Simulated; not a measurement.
C5H8 can be A, `C=C=C(C)C`, or B, `C=C/C=C/C`.

Gas-phase electronic energies from the program, PBE0-D4/def2-TZVP geometries. CCSD(T)/CBS adds triple-zeta CCSD(T) − MP2 to the extrapolated MP2 energy (def2 sets, frozen cores). Functionals use def2-TZVPP. B3LYP here is the variant with VWN-RPA as its local correlation; programs differ in this. One conformer a species, not always the lowest.

A:

```xyz
13

C    -1.814    1.500   -0.467
C    -0.830    0.686   -0.214
C     0.155   -0.129    0.040
C     1.533    0.110   -0.507
C    -0.034   -1.350    0.893
H    -2.028    2.347    0.178
H    -2.456    1.361   -1.332
H     2.258    0.202    0.309
H     1.575    1.016   -1.111
H     1.852   -0.736   -1.124
H     0.629   -1.315    1.763
H     0.223   -2.253    0.330
H    -1.062   -1.440    1.243
```

B:

Z-matrix (Å, degrees):
```
C
C 1 1.487
H 1 1.092 2 111.5
H 1 1.095 2 111.1 3 -120.8
H 1 1.095 2 111.1 3 120.8
C 2 1.335 1 125.1 3 -0.1
H 2 1.089 1 116.6 3 180.0
C 6 1.447 2 124.0 1 -180.0
H 6 1.089 2 119.3 1 0.0
C 8 1.333 6 124.5 2 180.0
H 8 1.088 6 116.3 2 -0.0
H 10 1.083 8 121.6 6 180.0
H 10 1.085 8 121.3 6 0.0
```

(1) Which isomer does CCSD(T)/CBS put lower? Give the gap. (Best estimate.)

(2) Give E(B) − E(A) in kcal/mol with B3LYP-D4, B2PLYP, BLYP-D4, PBE0-D4, CCSD/def2-TZVPP, CCSD(T)/def2-SVP, CCSD(T)/def2-TZVPP. (Estimate.)

(3) Does the order hold for the free energy at 298.15 K (harmonic terms from PBE0-D4)? (Estimate.)

Largest T1 diagnostic: 0.011.

Results:

(1) Computed: B, by 12.6 kcal/mol.

(2) The program gave: B3LYP-D4 -11.9, B2PLYP -12.4, BLYP-D4 -11.6, PBE0-D4 -11.5, CCSD/def2-TZVPP -12.4, CCSD(T)/def2-SVP -12.5, CCSD(T)/def2-TZVPP -12.5. None reverses the order clearly.

(3) The calculation gave: Yes: G(B) − G(A) = -12.2 kcal/mol, for one conformer each.

From BLYP to BHLYP (50 % exact exchange), in def2-TZVPP and without D4, E(B) − E(A) moves by −1.0 kcal/mol. In def2-TZVPP, CCSD(T) changes the Hartree–Fock value by +1.4 kcal/mol (the triples alone add −0.1 kcal/mol) and MP2 changes it by +1.6 kcal/mol.

Wall-clock times of runs on species here (13 atoms): BLYP-D4/def2-TZVPP single point (2 runs), 2 to 2.2 s each; PBE0-D4/def2-TZVPP single point (2 runs), 2.4 to 2.9 s each; B3LYP-D4/def2-TZVPP single point (2 runs), 4 to 4.6 s each; PBE0-D4/def2-TZVP relaxation (2 runs), 21 to 23 s each; PBE0-D4/def2-TZVP vibrational analysis (2 runs), 2.5 to 2.8 min each; CCSD(T)/def2-TZVPP single point (2 runs), 2.5 to 3.2 min each. They ran on 4 threads of Arm Neoverse V1 (where recorded). Some hosts were shared, so the times are rough. The program was a development build.
